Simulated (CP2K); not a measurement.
# C4H7O− (SMILES CC1C[CH-]O1): DFTB2

What is the vertical singlet–triplet gap of C4H7O− at DFTB2? 

The calculation is run with CP2K 2026.2.

3 further runs of the same task are left out: 1 that didn't finish, 2 set aside as unsound or not needed.

### Step 1. The molecule

C4H7O−: 12 atoms, total charge -1, spin state singlet. As SMILES, `CC1C[CH-]O1`. Geometry: relaxed at GFN2-xTB.

Bond lengths: C1–C2 1.537 Å, C2–C3 1.519 Å, C3–C4 1.568 Å, C2–O5 1.394 Å, C4–O5 1.561 Å, C1–H6 1.091 Å, C1–H7 1.093 Å, C1–H8 1.089 Å, C2–H9 1.118 Å, C3–H10 1.103 Å, C3–H11 1.100 Å, C4–H12 1.138 Å. Some angles: C1–C2–C3 115.3°, C1–C2–O5 113.3°, C3–C2–O5 95.7°, C2–C3–C4 86.1°, C3–C4–O5 87.4°, C2–O5–C4 90.8°, C1–C2–H9 107.2°, C3–C2–H9 113.8°, O5–C2–H9 111.3°, C2–C1–H6 110.4°.

### Step 2. Energy and gradient at DFTB2

calc.inp reads:

```
&GLOBAL
   PROJECT_NAME calc
   RUN_TYPE ENERGY_FORCE
   PRINT_LEVEL MEDIUM
&END GLOBAL

&FORCE_EVAL
   METHOD Quickstep
   &DFT
      CHARGE -1
      &QS
         METHOD DFTB
         EPS_DEFAULT 1.0E-10
         &DFTB
            SELF_CONSISTENT T
            &PARAMETER
               PARAM_FILE_PATH DFTB/scc
               PARAM_FILE_NAME scc_parameter
               UFF_FORCE_FIELD uff_table
            &END PARAMETER
         &END DFTB
      &END QS
      &POISSON
         PERIODIC NONE
         POISSON_SOLVER ANALYTIC
      &END POISSON
      &SCF
         SCF_GUESS ATOMIC
         EPS_SCF 1.0E-06
         MAX_SCF 80
         ADDED_MOS 8
         &DIAGONALIZATION
            ALGORITHM STANDARD
         &END DIAGONALIZATION
         &MIXING
            METHOD DIRECT_P_MIXING
            ALPHA 0.4
         &END MIXING
      &END SCF
      &PRINT
         &MOMENTS
            PERIODIC F
            REFERENCE COM
            MAX_MOMENT 1
         &END MOMENTS
         &MO ON
            ENERGIES T
            OCCUPATION_NUMBERS T
            NDIGITS 6
            &EACH
               QS_SCF 0
            &END EACH
            ADD_LAST NUMERIC
         &END MO
         &HIRSHFELD OFF
         &END HIRSHFELD
      &END PRINT
   &END DFT
   &SUBSYS
      &CELL
         ABC 16.2 15.8 14.7
         PERIODIC NONE
      &END CELL
      &COORD
         UNIT bohr
         C     -2.1330095     1.6530001    -0.6219467
         C     -0.3789468     0.1263660     1.1185667
         C      0.9631745    -2.0845947    -0.1250432
         C      3.4814613    -0.7265430     0.6487241
         O      1.8144772     1.4242677     1.7857534
         H     -2.8165045     3.3403933     0.3454986
         H     -3.7477237     0.5030640    -1.1987289
         H     -1.0923751     2.2400813    -2.2972834
         H     -1.5028614    -0.4084265     2.8246681
         H      0.5001349    -2.3164452    -2.1447258
         H      0.6456249    -3.9132449     0.8101256
         H      4.2665858     0.1620818    -1.1455709
      &END COORD
      &TOPOLOGY
         &CENTER_COORDINATES
         &END CENTER_COORDINATES
      &END TOPOLOGY
   &END SUBSYS
   &PRINT
      &FORCES ON
      &END FORCES
   &END PRINT
&END FORCE_EVAL
```

On the command line:

```bash
$ OMP_NUM_THREADS=1 cp2k.psmp -i calc.inp > calc.out 2>&1
```

Output:

```text
CP2K| version string:                                       CP2K version 2026.2
[...]
 GLOBAL| Method name                                                        CP2K
[...]
 GLOBAL| Run type                                                   ENERGY_FORCE
[...]
                             - Atoms:                                         12
[...]
                             - Spherical basis functions:                     27
[...]
 Number of electrons:                                                         30
[...]
     1 P_Mix/Diag. 0.40E+00    0.0     1.19690371       -10.1660159964 -1.02E+01
[...]
    11 DIIS/Diag.  0.57E-06    0.0     0.00000042       -12.7234008825 -6.34E-12
  *** SCF run converged in    11 steps ***
[...]
 TB_DIPOLE| Moment [Debye]         -4.22203439       0.49789497      -0.69951824
 TB_DIPOLE| Derivative [a.u.]       0.00000000       0.00000000       0.00000000
[...]
 ENERGY| Total FORCE_EVAL ( QS ) energy [hartree]            -12.723400882540398
 FORCES| Atomic forces [hartree/bohr]
 FORCES|   Atom     x               y               z               |f|
 FORCES|      1  8.90804142E-03 -6.61332925E-03  7.82317096E-03   1.35753943E-02
 FORCES|      2 -4.24459767E-02 -1.03493857E-02 -1.87542277E-02   4.75446294E-02
 FORCES|      3  9.02343192E-03  2.12110100E-02  6.63078558E-03   2.39853411E-02
 FORCES|      4  3.32174831E-02 -2.06494413E-02  8.72953505E-04   3.91224061E-02
 FORCES|      5  2.37741931E-02  2.65167220E-02  9.69854987E-03   3.69108476E-02
 FORCES|      6 -4.45996218E-03  5.91410284E-03  1.17211764E-03   7.49944897E-03
 FORCES|      7 -6.32378872E-03 -8.63056087E-04 -3.17793151E-03   7.12982596E-03
 FORCES|      8  1.46284161E-04  2.66877049E-03 -6.09372303E-03   6.65411116E-03
 FORCES|      9 -1.35981377E-02 -5.60271045E-03  1.41675683E-02   2.04210603E-02
 FORCES|     10 -1.55536940E-03 -2.99607916E-03 -8.66407924E-03   9.29849092E-03
 FORCES|     11 -4.35208878E-03 -1.17313524E-02  3.25036797E-03   1.29278845E-02
 FORCES|     12 -2.33411023E-03  2.49474897E-03 -6.92555238E-03   7.72237779E-03
 FORCES| Sum     3.81639165E-17 -1.38777878E-16  8.67361738E-17
[...]
```

It took 1.3 s on 1 thread of Intel Xeon Platinum 8259CL at 2.50GHz (Skylake/Cascade Lake), shared host; peak memory 0.18 GiB.

### Step 3. The triplet

calc.inp reads:

```
&FORCE_EVAL
 METHOD QUICKSTEP
 &DFT
  CHARGE -1
  MULTIPLICITY 3
  UKS T
  &QS
   METHOD DFTB
   EPS_DEFAULT 1.0E-10
   &DFTB
    SELF_CONSISTENT T
    &PARAMETER
     PARAM_FILE_PATH DFTB/scc
     PARAM_FILE_NAME scc_parameter
     UFF_FORCE_FIELD uff_table
    &END PARAMETER
   &END DFTB
  &END QS
  &POISSON
   PERIODIC NONE
   POISSON_SOLVER ANALYTIC
  &END POISSON
  &SCF
   SCF_GUESS ATOMIC
   EPS_SCF 1.0E-06
   MAX_SCF 30
   &OT
    MINIMIZER DIIS
    PRECONDITIONER FULL_SINGLE_INVERSE
   &END OT
   &OUTER_SCF
    EPS_SCF 1.0E-06
    MAX_SCF 8
   &END OUTER_SCF
  &END SCF
  &PRINT
   &MOMENTS
    PERIODIC F
    REFERENCE COM
    MAX_MOMENT 1
   &END MOMENTS
   &MO_CUBES
    NLUMO 3
    NHOMO -1
    WRITE_CUBE F
   &END MO_CUBES
   &HIRSHFELD OFF
   &END HIRSHFELD
  &END PRINT
 &END DFT
 &SUBSYS
  &CELL
   ABC 16.2 15.8 14.7
   PERIODIC NONE
  &END CELL
  &COORD
   UNIT bohr
   C     -2.1330095     1.6530001    -0.6219467
   C     -0.3789468     0.1263660     1.1185667
   C      0.9631745    -2.0845947    -0.1250432
   C      3.4814613    -0.7265430     0.6487241
   O      1.8144772     1.4242677     1.7857534
   H     -2.8165045     3.3403933     0.3454986
   H     -3.7477237     0.5030640    -1.1987289
   H     -1.0923751     2.2400813    -2.2972834
   H     -1.5028614    -0.4084265     2.8246681
   H      0.5001349    -2.3164452    -2.1447258
   H      0.6456249    -3.9132449     0.8101256
   H      4.2665858     0.1620818    -1.1455709
  &END COORD
  &TOPOLOGY
   &CENTER_COORDINATES
   &END CENTER_COORDINATES
  &END TOPOLOGY
 &END SUBSYS
 &PRINT
  &FORCES ON
  &END FORCES
 &END PRINT
&END FORCE_EVAL

&GLOBAL
 PROJECT_NAME calc
 RUN_TYPE ENERGY_FORCE
 PRINT_LEVEL MEDIUM
&END GLOBAL
```

On the command line:

```bash
$ OMP_NUM_THREADS=1 cp2k.psmp calc.inp > calc.out
```

Output:

```text
CP2K| version string:                                       CP2K version 2026.2
[...]
 GLOBAL| Method name                                                        CP2K
[...]
 GLOBAL| Run type                                                   ENERGY_FORCE
[...]
                             - Atoms:                                         12
[...]
                             - Spherical basis functions:                     27
[...]
 Number of electrons:                                                         16
[...]
     1 OT DIIS     0.80E-01    0.1     0.11275944        -9.5170186619 -9.52E+00
[...]
    30 OT DIIS     0.80E-01    0.0     0.00000089       -12.4164962952 -2.96E-10
  *** SCF run converged in    30 steps ***
[...]
 TB_DIPOLE| Moment [Debye]         -3.60716219       0.41588185      -0.88704723
 TB_DIPOLE| Derivative [a.u.]       0.00000000       0.00000000       0.00000000
 *** WARNING in qs_scf_post_tb.F:608 :: Printing of MO cube files not ***
 *** implemented for TB methods.                                      ***
 ENERGY| Total FORCE_EVAL ( QS ) energy [hartree]            -12.416496295482444
 FORCES| Atomic forces [hartree/bohr]
 FORCES|   Atom     x               y               z               |f|
 FORCES|      1  2.21136033E-02 -2.43232420E-02  1.32426417E-02   3.54400778E-02
 FORCES|      2 -6.38768722E-02  6.80240898E-02  8.35673063E-03   9.36876008E-02
 FORCES|      3  5.86637894E-02 -1.75967135E-02  2.81760924E-02   6.74164424E-02
 FORCES|      4  2.43515489E-01 -3.47154264E-01 -2.02710899E-01   4.70008069E-01
 FORCES|      5 -2.38218487E-01  3.00086961E-01  1.45954494E-01   4.10003592E-01
 FORCES|      6 -1.01214289E-02  1.69685091E-02  4.02382493E-03   2.01634519E-02
 FORCES|      7 -8.13273571E-03 -1.25964496E-03 -2.37402200E-03   8.56528319E-03
 FORCES|      8  2.53039875E-03  7.00209463E-03 -1.07719789E-02   1.30945705E-02
 FORCES|      9 -1.50746014E-02 -1.25627937E-02  1.82653460E-02   2.68083990E-02
 FORCES|     10  9.27116291E-04  2.54001167E-03 -1.64467362E-02   1.66675233E-02
 FORCES|     11 -5.04406505E-03 -9.32461896E-03  3.36364599E-03   1.11222851E-02
 FORCES|     12  1.27177934E-02  1.75996110E-02  1.09208609E-02   2.43054270E-02
 FORCES| Sum     5.20417043E-18 -1.38777878E-17 -1.31838984E-16
[...]
```

It took 2.7 s on 1 thread of Intel Xeon Platinum 8259CL at 2.50GHz (Skylake/Cascade Lake), shared host; peak memory 0.19 GiB.

### Step 4. What came out

Level: DFTB2.

| quantity | value |
| --- | --- |
| singlet: total energy | -12.72340 Eh |
| singlet: HOMO energy | 3.33 eV |
| singlet: LUMO energy | 11.65 eV |
| singlet: HOMO–LUMO gap | 8.32 eV |
| singlet: largest force on an atom | 2.445 eV/Å |
| triplet: total energy | -12.41650 Eh |
| triplet: largest force on an atom | 24.169 eV/Å |
| vertical energy of the triplet above the singlet | 8.351 eV |

What this shows: The method runs without spin polarisation, so open shells lack the exchange term that lowers high spin: such gaps come out too high and can have the wrong sign. The largest force (singlet) is 2.44 eV/Å: the shape isn't a stationary point for this species at this level. At this shape the triplet lies 8.35 eV (193 kcal/mol) above the singlet. For an anion a state so high probably lies above electron detachment. The HOMO (singlet) lies at positive energy, 3.33 eV: the electron is unbound at this level or held by a compact basis; values depend on the basis.
